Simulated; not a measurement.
Gas-phase electronic energies from the program, PBE0-D4/def2-TZVP geometries. CCSD(T)/CBS is the MP2 limit (def2-TZVPP, def2-QZVPP) plus CCSD(T) − MP2 in def2-TZVPP, frozen cores. DFT in def2-TZVPP. Each species was taken in one conformer, which may not be the lowest.

Reaction (ligand exchange at a P–N bond): `CNP` + `NCS` → `NCSP` + CH₃NH₂

`CNP`:

```xyz
9

C     0.756    0.950   -0.270
N     0.155   -0.367   -0.319
P    -1.443   -0.540    0.231
H     0.019    1.689   -0.590
H     1.601    1.001   -0.962
H     1.113    1.243    0.727
H     0.804   -1.107   -0.099
H    -1.702   -1.836   -0.288
H    -1.303   -1.033    1.571
```

`NCS`:

```xyz
8

N     0.878   -0.686   -0.233
C    -0.297   -0.122    0.391
S    -0.170    1.668    0.630
H     0.802   -1.696   -0.283
H     0.990   -0.336   -1.176
H    -0.387   -0.531    1.399
H    -1.245   -0.316   -0.125
H    -0.571    2.020   -0.602
```

`NCSP`:

Cartesian coordinates in Å:
```
N 1.161 -1.086 0.603
C -0.258 -1.053 0.504
S -1.005 -0.108 -0.907
P -0.312 1.804 -0.386
H 1.536 -0.169 0.810
H 1.588 -1.419 -0.252
H -0.682 -0.655 1.426
H -0.654 -2.060 0.356
H -1.530 2.523 -0.497
H 0.158 2.223 -1.656
```

CH₃NH₂:

Cartesian coordinates in Å:
```
C 0.491 0.266 0.107
N -0.572 -0.675 -0.204
H 0.164 1.299 0.296
H 1.207 0.289 -0.717
H 1.032 -0.079 0.991
H -1.080 -0.380 -1.027
H -1.242 -0.720 0.553
```

```csv
level,ΔE (kJ/mol)
LDA (SPW92),-55.2
PBE0-D4,-56.3
r2SCANh-D4,-57.0
ωB97M-V,-46.3
```

Q: What does CCSD(T)/CBS give? (An estimate is asked.)

A: The calculation gave: -50.2 kJ/mol. The listed levels differ from it by -5.0, -6.1, -6.8, 3.9 kJ/mol.

Largest T1 diagnostic among the species: 0.012.

From PBE to PBE0 (25 % exact exchange), in def2-TZVPP and without D4, ΔE moves by +4.9 kJ/mol. The D4 term adds −3.6 kJ/mol with B3LYP and −2.0 kJ/mol with PBE0; it sums over pairs of atoms, weighted by their polarisabilities, and B3LYP, whose exchange is more repulsive, gets the larger term.

B3LYP here is the variant with VWN-RPA as its local correlation; programs differ in this.

CCSD(T)/CBS has its own doubt, a few kJ/mol and more with outer-core shells, so smaller differences from it don't rank the levels.

Wall times of runs on species here (7 to 10 atoms): PBE0-D4/def2-TZVPP single point (4 runs), 1.1 to 4.5 s each; r2SCANh-D4/def2-TZVPP single point (4 runs), 1.9 to 8 s each; wB97M-V/def2-TZVPP single point (4 runs), 4.1 to 17 s each; MP2/def2-QZVPP single point (4 runs), 4.9 to 31 s each; CCSD(T)/def2-TZVPP single point (4 runs), 7 s to 2.3 min each; PBE0-D4/def2-TZVP vibrational analysis (4 runs), 25 s to 3.3 min each. They ran on 2 threads of various Arm Neoverse and Intel Xeon processors (where recorded). Some hosts were shared with other jobs. The program was a development build.
